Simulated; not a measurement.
in.yaml

```yaml
crystal:
  periodic: [false, false, false]
  atoms:
    - {symbol: Ti, position_ang: [0.000000, 0.000000, 0.000000]}
    - {symbol: H, position_ang: [0.000000, 0.000000, -1.847400]}
    - {symbol: H, position_ang: [0.000000, 0.000000, 1.847400]}
basis:
  gaussian: {orbitals: def2-mTZVP}
correlation: {method: fic_mrcisd_q, electrons: outside_noble_gas, active_space: {window: {electrons: 6, orbitals: 6}}}
accuracy: high
```

```sh
$ dft run in.yaml --threads 1 --pin off --events-out ev --progress --plain --max-ram 2393MiB
```

Task: Roughly how long does this take on 1 thread of Arm Neoverse V2, shared host, and how much host memory?

Result: 13 s wall and 0.15 GiB.

```
743 factors; integrals over basis functions are off by at most 3.4e-9 eV
mean field evaluation 1: about -23108.9725 eV, gradient 3.3e1 eV
mean field evaluation 2: about -23108.9777 eV, gradient 3.3e1 eV
mean field evaluation 4: about -23114.0078 eV, gradient 7.0e0 eV
mean field evaluation 8: about -23114.2069 eV, gradient 2.6e-1 eV
mean field evaluation 16: about -23114.2075 eV, gradient 2.3e-4 eV
mean field evaluation 32: about -23114.8867 eV, gradient 5.6e-9 eV
mean field evaluation 64: about -23114.8865 eV, gradient 3.0e-1 eV
mean field evaluation 96: about -23114.7697 eV, gradient 2.7e0 eV
mean field evaluation 128: about -23113.9437 eV, gradient 9.4e-3 eV
mean field -23114.88668321 eV, -849.4564177752 hartree, gradient 5.6e-8 eV, S^2 0.000000; 14 other end points of the search recorded, 0 dependent functions left out; unrestricted orbitals would lower it
reference -23114.88668321 eV, -849.4564177752 hartree; 12, 12 occupied and 27, 27 virtual orbitals, 743 factors
state -23116.15629915 eV, -849.5030753004 hartree
contracted CI cycle   1: correlation 0.00000000 eV, 0.0000000000 hartree, residual 6.54e0 eV
...
contracted CI cycle  21: correlation -1.39364946 eV, -0.0512156730 hartree, residual 3.72e-5 eV
contracted CI cycle  22: correlation -1.39364946 eV, -0.0512156730 hartree, residual 2.05e-5 eV
contracted CI cycle  23: correlation -1.39364946 eV, -0.0512156730 hartree, residual 1.18e-5 eV
contracted CI cycle  24: correlation -1.39364946 eV, -0.0512156730 hartree, residual 7.53e-6 eV
contracted CI cycle  25: correlation -1.39364946 eV, -0.0512156730 hartree, residual 5.63e-6 eV
contracted CI cycle  26: correlation -1.39364946 eV, -0.0512156730 hartree, residual 3.41e-6 eV
contracted CI cycle  27: correlation -1.39364946 eV, -0.0512156730 hartree, residual 1.77e-6 eV
contracted CI cycle  28: correlation -1.39364946 eV, -0.0512156730 hartree, residual 8.62e-7 eV
contracted CI cycle  29: correlation -1.39364946 eV, -0.0512156730 hartree, residual 5.04e-7 eV
contracted CI cycle  30: correlation -1.39364946 eV, -0.0512156730 hartree, residual 3.16e-7 eV
state -23115.85950392 eV, -849.4921682769 hartree; corrected -23117.35610239 eV, -849.5471672559 hartree
state -23116.15629915 eV, -849.5030753004 hartree; corrected -23117.39011627 eV, -849.5484172432 hartree
1 active orbitals were swapped for others, from the solution at -23115.93069888 eV, -849.4947846431 hartree to that at -23116.15629391 eV, -849.5030751077 hartree; typed "places" are swapped only where nearly empty or full, and so, without "given_window_search", are "orbital_numbers", "shells" and a window whose orbitals a file names under [Active]
the orbitals are reached from a further start. From the first start the search ends at -23115.86718980 eV, -849.4924507277 hartree
Total energy: -23117.39011627 eV, -849.5484172432 hartree
```

Natural occupations: 1.9769 1.9699 1.3828 0.6176 0.0327 0.0201.
